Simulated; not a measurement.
Bond length: HF/6-31G* against CCSD(T) for 7 species with C–H bonds (Å; each level at its own relaxed geometries; where no basis is named, def2-TZVP; correlated levels with the program's default frozen cores; DFT functionals carry a dispersion term only where D3 is named; B3LYP without a tag has the VWN-RPA local term).

```json
[
 {"species": "[CH3]+, singlet", "quantity": "mean C–H bond", "HF/6-31G*": "1.078", "B3LYP/6-31G*": "1.095", "CCSD(T)": "1.093", "HF/6-31G* − CCSD(T)": "-0.014"},
 {"species": "[HC≡NH]+, singlet", "quantity": "mean C–H bond", "HF/6-31G*": "1.073", "B3LYP/6-31G*": "1.085", "CCSD(T)": "1.083", "HF/6-31G* − CCSD(T)": "-0.010"},
 {"species": "[Al(Me)H]+, singlet", "quantity": "mean C–H bond", "HF/6-31G*": "1.086", "B3LYP/6-31G*": "1.097", "CCSD(T)": "1.096", "HF/6-31G* − CCSD(T)": "-0.010"},
 {"species": "BH2(CH3), singlet", "quantity": "mean C–H bond", "HF/6-31G*": "1.088", "B3LYP/6-31G*": "1.099", "CCSD(T)": "1.098", "HF/6-31G* − CCSD(T)": "-0.009"},
 {"species": "[H2C=OH]+, singlet", "quantity": "mean C–H bond", "HF/6-31G*": "1.078", "B3LYP/6-31G*": "1.093", "CCSD(T)": "1.091", "HF/6-31G* − CCSD(T)": "-0.014"},
 {"species": "[Be(Me)]+, singlet", "quantity": "mean C–H bond", "HF/6-31G*": "1.086", "B3LYP/6-31G*": "1.097", "CCSD(T)": "1.096", "HF/6-31G* − CCSD(T)": "-0.010"},
 {"species": "Li(Me), singlet", "quantity": "mean C–H bond", "HF/6-31G*": "1.093", "B3LYP/6-31G*": "1.102", "CCSD(T)": "1.101", "HF/6-31G* − CCSD(T)": "-0.008"}
]
```

Over these rows HF/6-31G* lies above CCSD(T) in 0 and below it in 7. Mean signed difference -0.011 Å (median -0.010), mean absolute 0.011 Å. Range: -0.014 ([CH3]+, singlet) to -0.008 (Li(Me), singlet); nearest: Li(Me), singlet.

CCSD(T) is a level with limits of its own, so these are differences from it and not errors. How the rows were picked: each rests on the lowest structure that CCSD(T) found for a species, here main-group singlets alone whose bonds of this kind lie within 0.06 Å of each other, and only if it has the bonds drawn (isomer and cluster sets apart). 10 such values of this class stand on points that pass the checks (modes over 15 cm⁻¹, clear bonding, no singlet with degenerate open orbitals and, where defined, T1 under 0.022 for singlets or 0.03 for open shells and <S²> within 0.1 of the pure value); d metals and atoms beyond krypton are not taken. For 7 of them HF/6-31G* reaches like points (same bonds, angles within 12°, torsions within 30°, angle sums at three-coordinate atoms within 8°) that pass too; the other 3 are left out, so the spread may be understated. All of them are shown. Differences are taken before rounding.
